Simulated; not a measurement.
Job for the program: U-BHLYP/def2-TZVPP on CH2O (SMILES C=O), 2S+1 = 3, a spin state set in the input, which need not be the lowest.

Input:
```yaml
crystal:
  periodic: [false, false, false]
  atoms:
    - {symbol: C, position_ang: [-0.57967297, 0.11025690, 0.00053728]}
    - {symbol: O, position_ang: [0.70592956, -0.13427158, -0.00065431]}
    - {symbol: H, position_ang: [-1.26327129, -0.73252066, 0.00071210]}
    - {symbol: H, position_ang: [-0.90612739, 1.14515188, 0.00129865]}
basis:
  gaussian:
    orbitals: def2-TZVPP
hamiltonian:
  xc: {name: BHLYP}
magnetization: {spin_polarized: true, initial_magnetization: 2}
```

It printed:

```
WARN dft: RAYON_NUM_THREADS=2 ignored (pool sized by the plan → 2); use --threads N
Functional definition: BHLYP
integrals: 0.01 GiB planned
516 factors; their error is unknown
mean field: 0.23 GiB planned
mean field evaluation 1: about -3111.0158 eV, gradient 1.7e1 eV
mean field evaluation 2: about -3111.9304 eV, gradient 1.1e1 eV
mean field evaluation 4: about -3112.4907 eV, gradient 1.4e0 eV
mean field evaluation 8: about -3112.5084 eV, gradient 3.6e-2 eV
mean field evaluation 16: about -3112.5278 eV, gradient 1.7e-5 eV
mean field -3112.52781588 eV, -114.3832874865 hartree, gradient 1.7e-5 eV, S^2 2.009858; 1 other end points of the search recorded, 0 dependent functions left out
reference -3112.52793016 eV, -114.3832916861 hartree; 9, 7 occupied and 81, 83 virtual orbitals, 516 factors
Total energy: -3112.52793016 eV, -114.3832916861 hartree
```

The run converged.

Cost: very roughly 0.9 core-seconds.
